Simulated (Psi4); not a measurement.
**C6H12 (3,3-dimethyl-1-butene) at revPBE/6-31G(d) (spherical functions)**

Aim: the vertical ionisation energy of C6H12 (3,3-dimethyl-1-butene) at revPBE/6-31G* (spherical functions), from 2 runs. 

Program for the calculation: Psi4 1.11.

2 further runs of the same task are left out: 2 set aside as unsound or not needed.

## 1. Starting point

C6H12: 18 atoms, total charge 0, spin state singlet. As SMILES, `C=CC(C)(C)C`. The coordinates come from a PBE0-D4/def2-TZVP relaxation. This is one conformer, not always the lowest.

Some bond lengths: C1–C2 1.325 Å, C2–C3 1.504 Å, C3–C4 1.532 Å, C3–C5 1.532 Å, C3–C6 1.522 Å, C1–H7 1.084 Å, C1–H8 1.084 Å, C2–H9 1.090 Å, C4–H10 1.093 Å, C4–H11 1.094 Å, C4–H12 1.093 Å, C5–H13 1.093 Å, C5–H14 1.094 Å, C5–H15 1.093 Å, C6–H16 1.093 Å, C6–H17 1.093 Å. Some angles: C1–C2–C3 127.5°, C2–C3–C4 108.2°, C2–C3–C5 108.2°, C2–C3–C6 112.5°, C4–C3–C5 109.0°, C4–C3–C6 109.5°, C5–C3–C6 109.5°, C1–C2–H9 118.4°, C3–C2–H9 114.1°, C2–C1–H7 121.0°.

## 2. Energy and gradient at revPBE/6-31G(d) (spherical functions)

Input file c6h12.json:

```json
{
 "schema_name": "qcschema_input",
 "schema_version": 1,
 "molecule": {
  "schema_name": "qcschema_molecule",
  "schema_version": 2,
  "symbols": ["C", "C", "C", "C", "C", "C", "H", "H", "H", "H", "H", "H", "H", "H", "H", "H", "H", "H"],
  "geometry": [2.16545606, -2.54453512, 2.75174359, 2.06938239, -0.57105634, 1.21293961, -0.15646932, 0.32907691, -0.30929147, 0.59537711, 0.30995288, -3.10402634, -0.7527913, 3.04720227, 0.48592418, -2.4853678, -1.31619425, 0.07060017, 3.88695877, -3.01532259, 3.75658656, 0.54985361, -3.76312502, 3.07241122, 3.76612968, 0.57360747, 0.97887813, 2.27073271, 1.47417535, -3.43111903, -0.93713408, 1.05958834, -4.27066766, 1.01731516, -1.60779788, -3.74188449, 0.89244206, 4.27225503, 0.23776534, -2.29427869, 3.81386416, -0.65760579, -1.3150982, 3.12925418, 2.47079801, -4.05380269, -0.59838178, -1.06531421, -3.08783138, -1.32460353, 2.04589309, -2.13093077, -3.26796008, -0.50363091],
  "molecular_charge": 0,
  "molecular_multiplicity": 1,
  "fix_symmetry": "c1"
 },
 "driver": "gradient",
 "model": {
  "method": "revpbe",
  "basis": "6-31G*"
 },
 "keywords": {
  "puream": true,
  "e_convergence": 1e-09,
  "d_convergence": 1e-08,
  "scf_type": "pk",
  "dft_radial_points": 99,
  "dft_spherical_points": 590
 }
}
```

Run with:

```
$ psi4 --qcschema c6h12.json -n 1 --memory 1600MB
```

stdout:

```text
[...]
  Running in c1 symmetry.
[...]
  Nuclear repulsion =  248.112272053581535
[...]
  Multiplicity = 1
[...]
  Nalpha       = 24
  Nbeta        = 24
[...]
    Number of basis functions: 108
[...]
   @RKS iter   1:  -235.08941113654575   -8.97697e-02   1.01059e-02 ADIIS/DIIS
[...]
   @RKS iter  12:  -235.75653625827300   -2.21689e-12   4.14993e-09 DIIS
[...]
  @RKS Final Energy:  -235.75653625827300
   => Energetics <=
    Nuclear Repulsion Energy =            248.1122720535815347
    One-Electron Energy =                -807.2444232311186170
    Two-Electron Energy =                 360.3960063787893660
    DFT Exchange-Correlation Energy =     -37.0203914595253352
    Empirical Dispersion Energy =           0.0000000000000000
    VV10 Nonlocal Energy =                  0.0000000000000000
    Total Energy =                       -235.7565362582730017
[...]
 Multipole Moments:
 ------------------------------------------------------------------------------------
     Multipole            Electronic (a.u.)      Nuclear  (a.u.)        Total (a.u.)
 ------------------------------------------------------------------------------------
 L = 1.  Multiply by 2.5417464519 to convert [e a0] to [Debye]
 Dipole X            :          1.7708209           -1.8292910           -0.0584701
 Dipole Y            :         -0.8595429            0.9500062            0.0904632
 Dipole Z            :          1.3206753           -1.4117054           -0.0910301
 Magnitude           :                                                    0.1410278
[...]
  -Total Gradient:
     Atom            X                  Y                   Z
    ------   -----------------  -----------------  -----------------
       1       -0.001503912486     0.012615709705    -0.010157595710
       2       -0.002297917620    -0.010357039236     0.007032489381
       3       -0.000409152900     0.000210822947    -0.000329229347
       4       -0.001045584779     0.000104268161     0.004078248552
       5        0.000951022608    -0.003919431147    -0.001198514296
       6        0.003956767089     0.002127692754    -0.000141643791
       7       -0.006415802643     0.002746441190    -0.004513796915
       8        0.004973631240     0.005261890073    -0.002141172232
       9       -0.006418667831    -0.004334892623     0.000893154894
      10       -0.006293124301    -0.004217174927     0.002165002176
      11        0.005308987529    -0.002721911879     0.005218963656
      12       -0.001781845906     0.006933040065     0.003110994062
[...]
```

Run time: 70 s. Hardware: 1 thread of Intel Xeon Platinum 8488C (Sapphire Rapids), shared host; peak memory 0.67 GiB.

## 3. The doublet cation

Input file c6h12.inp:

```
memory 1600 MB

molecule mol {
  1 2
  C
  C 1 1.325245
  C 2 1.504376 1 127.48551
  C 3 1.531525 2 108.15399 1 -121.01921
  C 3 1.531525 2 108.15384 1 121.10742
  C 3 1.522247 2 112.46215 1 0.04426
  H 1 1.083835 2 120.98644 3 179.97882
  H 1 1.084227 7 116.69703 2 179.98449
  H 2 1.090155 1 118.42894 7 -0.01199
  H 4 1.093391 3 111.08687 2 -56.93016
  H 4 1.093695 10 107.90875 3 121.25826
  H 4 1.092551 10 107.98454 11 116.8656
  H 5 1.093379 3 111.08645 2 56.95186
  H 5 1.093697 13 107.90847 3 -121.25587
  H 5 1.092549 13 107.98504 14 -116.86539
  H 6 1.09292 3 110.08426 2 179.99068
  H 6 1.092827 16 107.81453 3 121.70243
  H 6 1.092819 17 108.19088 16 -116.3457
  symmetry c1
}

set globals {
  reference uks
  puream true
  e_convergence 1e-09
  d_convergence 1e-08
  scf_type pk
  dft_radial_points 99
  dft_spherical_points 590
  maxiter 100
}

e, wfn = gradient('revpbe/6-31G*', return_wfn=True)
oeprop(wfn, 'DIPOLE', 'MULLIKEN_CHARGES', 'MAYER_INDICES', title='REVPBE')
print_variables()
```

Run with:

```
$ psi4 -i c6h12.inp -o c6h12.out -n 1
```

c6h12.out:

```text
[...]
  Running in c1 symmetry.
[...]
  Nuclear repulsion =  248.112259446004742
[...]
  Multiplicity = 2
[...]
  Nalpha       = 24
  Nbeta        = 23
[...]
    Number of basis functions: 108
[...]
   @UKS iter   1:  -234.92940975504027    7.02312e-02   8.77341e-03 ADIIS/DIIS
[...]
   @UKS iter  16:  -235.42299104820245   -1.36424e-12   6.48225e-09 DIIS
[...]
   @S^2 Observed:                7.519250360E-01
[...]
  @UKS Final Energy:  -235.42299104820245
   => Energetics <=
    Nuclear Repulsion Energy =            248.1122594460047424
    One-Electron Energy =                -796.9116788063064405
    Two-Electron Energy =                 350.0926837769831650
    DFT Exchange-Correlation Energy =     -36.7162554648838935
    Empirical Dispersion Energy =           0.0000000000000000
    VV10 Nonlocal Energy =                  0.0000000000000000
    Total Energy =                       -235.4229910482024479
[...]
  -Total Gradient:
     Atom            X                  Y                   Z
    ------   -----------------  -----------------  -----------------
       1        0.000013414204    -0.000462547696     0.081798879656
       2        0.000010470463     0.010026908333    -0.102124013314
       3       -0.000069918836     0.006374650410     0.046341204321
       4        0.019466593972    -0.012983513351    -0.018794887058
       5       -0.019397941062    -0.012996237393    -0.018813858998
       6        0.000001662464     0.004906284240     0.002699022890
       7       -0.000002916353    -0.007234852560     0.005693404204
       8       -0.000007814545     0.006248818464     0.005411666290
       9       -0.000001025415    -0.007195107681    -0.002848121314
      10        0.001786354547    -0.005134575786    -0.005004934854
      11       -0.004793846410     0.005824239057    -0.002622894375
      12        0.004338691121     0.000606179415     0.005586654693
[...]
 Multipole Moments:
 ------------------------------------------------------------------------------------
     Multipole            Electronic (a.u.)      Nuclear  (a.u.)        Total (a.u.)
 ------------------------------------------------------------------------------------
 L = 1.  Multiply by 2.5417464519 to convert [e a0] to [Debye]
 Dipole X            :          0.0001933           -0.0004491           -0.0002558
 Dipole Y            :          2.5914419           -1.8434661            0.7479759
 Dipole Z            :         -2.4580091            1.6862266           -0.7717824
 Magnitude           :                                                    1.0747633
[...]
```

Run time: 1.7 min. Hardware: 1 thread of Intel Xeon Platinum 8488C (Sapphire Rapids), shared host; peak memory 0.67 GiB.

## 4. What came out

At revPBE/6-31G* (spherical functions):

| quantity | value |
| --- | --- |
| singlet C6H12: total energy | -235.75654 Eh |
| singlet C6H12: dipole moment | 0.36 D |
| singlet C6H12: HOMO energy | -5.83 eV |
| singlet C6H12: LUMO energy | 0.02 eV |
| singlet C6H12: HOMO–LUMO gap | 5.86 eV |
| singlet C6H12: largest force on an atom | 0.836 eV/Å |
| doublet cation: total energy | -235.42299 Eh |
| doublet cation: HOMO energy (highest over α and β) | -12.81 eV |
| doublet cation: LUMO energy (lowest over α and β) | -12.14 eV |
| doublet cation: ⟨S²⟩ | 0.752 |
| doublet cation: largest force on an atom | 5.277 eV/Å |
| vertical ionisation energy (to the doublet cation) | 9.076 eV |

**Reading.** The vertical ionisation energy comes to 9.08 eV (876 kJ/mol). The largest force (singlet C6H12) is 0.84 eV/Å: the shape isn't a stationary point for this species at this level. −ε(HOMO) before ionisation, 5.83 eV, is 3.24 eV below this ionisation energy. Mulliken charges (doublet cation) run from -0.51 on C6 to +0.27 on H7; they depend strongly on the basis.
